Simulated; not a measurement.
System: C2H5S (charge 0, doublet). It need not be the lowest isomer of its formula. 
Geometry from a B3LYP-D3(BJ)/def2-TZVP optimisation:
```
C
H 1 1.0888
H 1 1.0888 2 109.80
C 1 1.4693 2 111.76 3 124.60
H 4 1.0808 1 120.50 2 33.39
H 4 1.0808 5 118.21 1 -169.95
S 1 1.8758 2 106.98 3 -115.76
H 7 1.3457 1 96.40 2 58.81
```
Charge 0, spin multiplicity 2.

Computed values are from the program. Valence correlation only, unless marked. UHF or UKS for open shells. No spin-orbit coupling. No relativistic terms. Basis-set limits of correlation are two-point, X^-3; Hartree-Fock from the larger set. [CCSD(T)-MP2]/basis is that difference in the basis named.

**Question.** What is the total energy at RI-MP2/CBS(cc-pV(T+d)Z,cc-pV(Q+d)Z)+[CCSD(T)-MP2]/cc-pV(T+d)Z?

**Answer.** -476.8108 Eh.

**Question.** What is the T1 diagnostic at CCSD/cc-pV(T+d)Z?

**Answer.** 0.012.

**Question.** What is the atomisation energy De at RI-MP2/CBS(cc-pV(T+d)Z,cc-pV(Q+d)Z)+[CCSD(T)-MP2]/cc-pV(T+d)Z?

**Answer.** 660.1 kcal/mol.

**Question.** What is the dipole moment at CCSD(T)/aug-cc-pV(D+d)Z?

**Answer.** 1.47 D.
